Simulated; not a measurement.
One start relaxed at several levels (unnamed code in def2-TZVP; correlated levels with the program's default frozen cores; the program runs unrestricted): NaCl, multiplicity 3.

```xyz
2

Na    -0.6901    -0.6048    -0.6393
Cl     0.6901     0.6048     0.6393
```
Charge 0, spin multiplicity 3.

CCSD(T) started from a stationary point reached with PBE0/def2-TZVP. Bonds are judged by distance (1.2 times the sum of covalent radii, 1.32 for bridging hydrogen, 1.5 where pieces are held stiffly; atoms across a flat four-ring of two O, N, S or halogen bridges, and doubly bridged s-block atoms, are not joined).

The multiplicity alone is fixed; the levels may sit in different spatial states.

```csv
level,first stationary point,lowering from it (kcal/mol),final structure,point group,lowest mode (cm⁻¹),"rough cost (core-s, shared machine)"
PBE,shallow minimum of a very loose contact (lowest mode 27 cm⁻¹),0.0,"separated Na + Cl (closest contact Na···Cl 4.0 Å), [Cl].[Na]",C∞v,27,50
r2SCAN,shallow minimum of a very loose contact (lowest mode 27 cm⁻¹),0.0,"separated Na + Cl (closest contact Na···Cl 4.4 Å), [Cl].[Na]",C∞v,27,100
B3LYP (VWN5),shallow minimum of a very loose contact (lowest mode 9 cm⁻¹),0.0,"separated Na + Cl (closest contact Na···Cl 5.0 Å), [Cl].[Na]",C∞v,9,60
PBE0,shallow minimum of a very loose contact (lowest mode 19 cm⁻¹),0.0,"separated Na + Cl (closest contact Na···Cl 4.4 Å), [Cl].[Na]",C∞v,19,60
CCSD(T),shallow minimum of a very loose contact (lowest mode 11 cm⁻¹),0.0,"separated Na + Cl (closest contact Na···Cl 5.1 Å), [Cl].[Na]",C∞v,11,4000 (from a pre-relaxed start)
```

Which piece holds the spin is not read from the run. Distances between the pieces and their soft modes are only loosely converged.
PBE: At this level the state lies 93.2 kcal/mol above the end found at multiplicity 1.
PBE, B3LYP (VWN5), PBE0: At the end point <S²> = 2.00.
r2SCAN: At this level the state lies 96.3 kcal/mol above the end found at multiplicity 1.
r2SCAN: At the end point <S²> = 2.01.
B3LYP (VWN5): At this level the state lies 91.7 kcal/mol above the end found at multiplicity 1.
PBE0: At this level the state lies 92.8 kcal/mol above the end found at multiplicity 1.
CCSD(T): At this level the state lies 91.9 kcal/mol above the end found at multiplicity 1.
CCSD(T): At the end point <S²> of the reference = 2.01.
CCSD(T): Frozen core orbitals: 6, fewer than the noble-gas cores hold.
